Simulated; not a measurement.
Input:

```yaml
crystal:
  periodic: [false, false, false]
  atoms:
    - { symbol: O, position_ang: [-1.6515, 0.2651, -0.6549] }
    - { symbol: B, position_ang: [-0.2535, 0.1948, -0.7919] }
    - { symbol: Al, position_ang: [0.8886, 0.0006, 0.8852] }
    - { symbol: H, position_ang: [-0.55905, 0.99302, -1.59089] }
    - { symbol: H, position_ang: [0.2585, 0.2231, -1.8755] }
    - { symbol: H, position_ang: [0.2378, -0.0237, 2.3405] }
    - { symbol: H, position_ang: [2.535, -0.115, 0.7651] }
basis:
  gaussian: { orbitals: "6-31G*" }
hamiltonian:
  xc: pbe0
  dispersion: d4
relax:
  f_tol: 0.02
  max_steps: 50
```

Launched with:

```bash
$ dft run input.yaml --threads 1 --pin off --max-ram 2048MiB --backend cpu --events-out ev --progress --plain --runs-dir out
```

Hardware: 1 thread of Arm Neoverse V1 (shared host).

Task: Roughly how long does this run take, and how much memory?

Result: 71 s, with a peak of 0.13 GiB, for 43 ionic steps.
